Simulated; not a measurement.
Cl4Si, triplet, at the geometry of the source list (a higher spin typed on purpose: for a closed-shell molecule this is an excited state); HF/def2-TZVPP.

Here is a job for the program.
Input:
```yaml
crystal:
  periodic: [false, false, false]
  atoms:
    - {symbol: Cl, position_ang: [-1.18100000, -1.20450000, -1.10200000]}
    - {symbol: Si, position_ang: [0.00000000, 0.00000000, 0.00000000]}
    - {symbol: Cl, position_ang: [-0.78700000, 1.85430000, 0.04460000]}
    - {symbol: Cl, position_ang: [0.12880000, -0.72030000, 1.87740000]}
    - {symbol: Cl, position_ang: [1.83920000, 0.07050000, -0.82000000]}
basis:
  gaussian:
    orbitals: def2-TZVPP
hamiltonian:
  xc: hf
magnetization: {spin_polarized: true, initial_magnetization: 2}
```

**Question.** What does the program print? Leave out banner, timings and long lists.

**Answer.** 
```
Functional definition: HF
1793 factors; their error is unknown
mean field evaluation 1: about -57873.1634 eV, gradient 1.2e1 eV
mean field evaluation 2: about -57873.9100 eV, gradient 6.7e0 eV
mean field evaluation 4: about -57874.2634 eV, gradient 1.4e0 eV
mean field evaluation 8: about -57874.2382 eV, gradient 1.0e0 eV
mean field evaluation 16: about -57876.1273 eV, gradient 3.2e-1 eV
mean field evaluation 32: about -57876.0979 eV, gradient 1.7e0 eV
mean field evaluation 64: about -57876.1238 eV, gradient 1.9e-1 eV
mean field evaluation 96: about -57876.1258 eV, gradient 8.1e-2 eV
mean field evaluation 128: about -57876.1260 eV, gradient 7.9e-2 eV
mean field evaluation 160: about -57876.1198 eV, gradient 1.6e-1 eV
mean field evaluation 192: about -57875.8069 eV, gradient 1.4e0 eV
mean field evaluation 224: about -57874.5942 eV, gradient 3.5e0 eV
mean field evaluation 256: about -57876.1267 eV, gradient 4.4e-2 eV
mean field evaluation 288: about -57874.2960 eV, gradient 2.4e0 eV
mean field evaluation 320: about -57874.1369 eV, gradient 1.4e0 eV
mean field evaluation 352: about -57874.1770 eV, gradient 2.2e0 eV
mean field evaluation 384: about -57873.9487 eV, gradient 6.9e0 eV
mean field evaluation 416: about -57875.6027 eV, gradient 1.8e-3 eV
mean field -57876.12791219 eV, -2126.9084709247 hartree, gradient 5.0e-6 eV, S^2 2.016839; 3 other end points of the search recorded, 0 dependent functions left out
reference -57876.12791219 eV, -2126.9084709247 hartree; 42, 40 occupied and 168, 170 virtual orbitals, 1793 factors
Total energy: -57876.12791219 eV, -2126.9084709247 hartree
```
